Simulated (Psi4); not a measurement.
# UMP2/def2-SVP (density fitting, density fitting for correlation, sweep point 1) run of CH5Si (SMILES C[SiH2])

Aim: the vertical ionisation energy of CH5Si at UMP2/def2-SVP (density fitting, density fitting for correlation, sweep point 1), from 2 runs. 

The calculation is run with Psi4 1.11.

**1. The molecule**

CH5Si has 7 atoms, charge 0, and is taken as a doublet. SMILES: `C[SiH2]`. Geometry: relaxed at PBE0-D4/def2-TZVP.

Bond lengths: C1–Si2 1.875 Å, C1–H3 1.094 Å, C1–H4 1.092 Å, C1–H5 1.092 Å, Si2–H6 1.491 Å, Si2–H7 1.490 Å. Angles: C1–Si2–H6 111.8°, C1–Si2–H7 111.8°, Si2–C1–H3 110.5°, Si2–C1–H4 110.8°, Si2–C1–H5 110.8°, H6–Si2–H7 109.5°, H3–C1–H4 108.1°, H3–C1–H5 108.2°, H4–C1–H5 108.3°.

**2. The energy at UMP2/def2-SVP (density fitting, density fitting for correlation, sweep point 1)**

File calc.py:

```python
import psi4

psi4.set_memory('1600 MB')
psi4.set_num_threads(1)
psi4.core.set_output_file('run.log', False)

molecule = psi4.geometry("""
0 2
C     -0.23168042    -1.51782802     0.17990193
Si     0.33296974     1.95548859     0.59337400
H     -0.38701591    -1.99347209    -1.82660927
H      1.32129651    -2.61405815     0.98171272
H     -1.97873223    -2.09324963     1.11399355
H     -1.79807441     3.48919032    -0.42651119
H      2.74123672     2.77411795    -0.61605072
units au
symmetry c1
""")

psi4.set_options(dict(basis='def2-SVP', reference='uhf', puream=True, scf_type='df', num_frozen_docc=6, maxiter=150))

e_tot = psi4.energy('mp2')
print('E =', round(e_tot, 9))
```

Command:

```bash
$ python calc.py
```

run.log:

```text
[...]
  Running in c1 symmetry.
[...]
  Nuclear repulsion =   55.683077169544077
[...]
  Multiplicity = 2
[...]
  Nalpha       = 13
  Nbeta        = 12
[...]
    Number of basis functions: 57
[...]
   @DF-UHF iter   1:  -329.48457144190854   -5.74538e-01   5.26108e-03 ADIIS/DIIS
[...]
   @DF-UHF iter  13:  -329.55170175581270   -5.68434e-13   3.21792e-09 DIIS
[...]
   @S^2 Observed:                7.534375557E-01
[...]
    Orbital Energies [Eh]
    ---------------------
    Alpha Occupied:
       1A    -68.752408     2A    -11.221624     3A     -6.126357
       4A     -4.242725     5A     -4.233118     6A     -4.232968
       7A     -0.944934     8A     -0.692293     9A     -0.569245
      10A     -0.568171    11A     -0.472274    12A     -0.463310
      13A     -0.319566
    Alpha Virtual:
      14A      0.152142    15A      0.192594    16A      0.214792
      17A      0.251050    18A      0.252511    19A      0.255487
      20A      0.320679    21A      0.468255    22A      0.518700
      23A      0.545914    24A      0.554056    25A      0.572194
[...]
  @DF-UHF Final Energy:  -329.55170175581270
   => Energetics <=
    Nuclear Repulsion Energy =             55.6830771695440774
    One-Electron Energy =                -565.2316763910040436
    Two-Electron Energy =                 179.9968974656473222
    Total Energy =                       -329.5517017558127009
  UHF NO Occupations:
  HONO-2 :   11  A 1.9998338
  HONO-1 :   12  A 1.9986574
[...]
 Multipole Moments:
 ------------------------------------------------------------------------------------
     Multipole            Electronic (a.u.)      Nuclear  (a.u.)        Total (a.u.)
 ------------------------------------------------------------------------------------
 L = 1.  Multiply by 2.5417464519 to convert [e a0] to [Debye]
 Dipole X            :          0.3576758           -0.4025338           -0.0448581
 Dipole Y            :          1.8988761           -2.1903070           -0.2914309
 Dipole Z            :          1.3937504           -1.3721925            0.0215579
 Magnitude           :                                                    0.2956500
[...]
```

On the terminal:

```text
E = -329.787086128
```

Wall time 1.3 s (1 thread of AMD EPYC 9B45 (Zen 5), shared host); peak memory 0.19 GiB.

**3. The singlet cation at the same level**

File job.py:

```python
import psi4

psi4.set_memory('1600 MB')
psi4.set_num_threads(1)
psi4.set_output_file('ch5si.out', False)

mol = psi4.geometry("""
1 1
C     -0.23168042    -1.51782802     0.17990193
Si     0.33296974     1.95548859     0.59337400
H     -0.38701591    -1.99347209    -1.82660927
H      1.32129651    -2.61405815     0.98171272
H     -1.97873223    -2.09324963     1.11399355
H     -1.79807441     3.48919032    -0.42651119
H      2.74123672     2.77411795    -0.61605072
units bohr
symmetry c1
""")

psi4.set_options({
    'basis': 'def2-SVP',
    'puream': True,
    'scf_type': 'df',
    'num_frozen_docc': 6,
})

e, wfn = psi4.energy('mp2', return_wfn=True)
print(f'mp2 energy: {e:.10f} Eh')
for k, v in sorted(psi4.core.scalar_variables().items()):
    print(f'{k:45s} {v:18.10f}')
```

Command:

```bash
$ python job.py
```

ch5si.out:

```text
[...]
  Running in c1 symmetry.
[...]
  Nuclear repulsion =   55.683077169544077
[...]
  Multiplicity = 1
[...]
  Nalpha       = 12
  Nbeta        = 12
[...]
    Number of basis functions: 57
[...]
   @DF-RHF iter   1:  -329.18750846085902   -2.77475e-01   5.43255e-03 DIIS/ADIIS
[...]
   @DF-RHF iter  11:  -329.26248416981917   -3.01270e-12   3.74001e-09 DIIS
[...]
    Orbital Energies [Eh]
    ---------------------
    Doubly Occupied:
       1A    -69.072345     2A    -11.446366     3A     -6.440854
       4A     -4.551054     5A     -4.547612     6A     -4.547405
       7A     -1.165008     8A     -0.926281     9A     -0.787199
      10A     -0.776597    11A     -0.717898    12A     -0.698262
[...]
  @DF-RHF Final Energy:  -329.26248416981917
   => Energetics <=
    Nuclear Repulsion Energy =             55.6830771695440774
    One-Electron Energy =                -558.5373617005053575
    Two-Electron Energy =                 173.5918003611421909
    Total Energy =                       -329.2624841698191176
[...]
 Multipole Moments:
 ------------------------------------------------------------------------------------
     Multipole            Electronic (a.u.)      Nuclear  (a.u.)        Total (a.u.)
 ------------------------------------------------------------------------------------
 L = 1.  Multiply by 2.5417464519 to convert [e a0] to [Debye]
 Dipole X            :          0.5132629           -0.4025338            0.1107291
 Dipole Y            :          2.7609914           -2.1903070            0.5706844
 Dipole Z            :          1.8665444           -1.3721925            0.4943519
 Magnitude           :                                                    0.7631025
[...]
```

On the terminal:

```text
mp2 energy: -329.4916833694 Eh
CURRENT CORRELATION ENERGY                         -0.2291991996
CURRENT ENERGY                                   -329.4916833694
CURRENT REFERENCE ENERGY                         -329.2624841698
CUSTOM SCS-MP2 CORRELATION ENERGY                  -0.2395867705
CUSTOM SCS-MP2 TOTAL ENERGY                      -329.5020709403
DD SOLVATION ENERGY                                 0.0000000000
HF KINETIC ENERGY                                 328.8634645680
HF POTENTIAL ENERGY                              -658.1259487378
HF TOTAL ENERGY                                  -329.2624841698
HF VIRIAL RATIO                                     2.0012133291
MP2 CORRELATION ENERGY                             -0.2291991996
MP2 DOUBLES ENERGY                                 -0.2291991996
MP2 OPPOSITE-SPIN CORRELATION ENERGY               -0.1882927353
MP2 SAME-SPIN CORRELATION ENERGY                   -0.0409064643
MP2 SINGLES ENERGY                                 -0.0000000000
MP2 TOTAL ENERGY                                 -329.4916833694
NUCLEAR REPULSION ENERGY                           55.6830771695
ONE-ELECTRON ENERGY                              -558.5373617005
PCM POLARIZATION ENERGY                             0.0000000000
PE ENERGY                                           0.0000000000
SCF ITERATION ENERGY                             -329.2624841698
SCF ITERATIONS                                     11.0000000000
SCF TOTAL ENERGY                                 -329.2624841698
SCS-MP2 CORRELATION ENERGY                         -0.2395867705
SCS-MP2 TOTAL ENERGY                             -329.5020709403
TWO-ELECTRON ENERGY                               173.5918003611
```

Wall time 1.4 s (1 thread of AMD EPYC 9B45 (Zen 5), shared host); peak memory 0.19 GiB.

**4. Summary of results**

At UMP2/def2-SVP (density fitting, density fitting for correlation, sweep point 1), 6 core orbitals frozen:

| quantity | value |
| --- | --- |
| doublet CH5Si: total energy | -329.78709 Eh |
| doublet CH5Si: HOMO energy (Hartree–Fock orbitals) (highest over α and β) | -8.70 eV |
| doublet CH5Si: LUMO energy (Hartree–Fock orbitals) (lowest over α and β) | 1.82 eV |
| doublet CH5Si: correlation energy (6 core orbitals frozen) | -235.4 mEh |
| doublet CH5Si: ⟨S²⟩ of the reference determinant | 0.753 |
| singlet cation: total energy | -329.49168 Eh |
| singlet cation: HOMO energy (Hartree–Fock orbitals) | -19.00 eV |
| singlet cation: LUMO energy (Hartree–Fock orbitals) | -7.03 eV |
| singlet cation: HOMO–LUMO gap (Hartree–Fock orbitals) | 11.97 eV |
| singlet cation: correlation energy (6 core orbitals frozen) | -229.2 mEh |
| vertical ionisation energy (to the singlet cation) | 8.038 eV |

What this shows: Removing an electron at fixed nuclei costs 8.04 eV (185 kcal/mol). Only the singlet of the ionised species was computed; a triplet could lie lower.
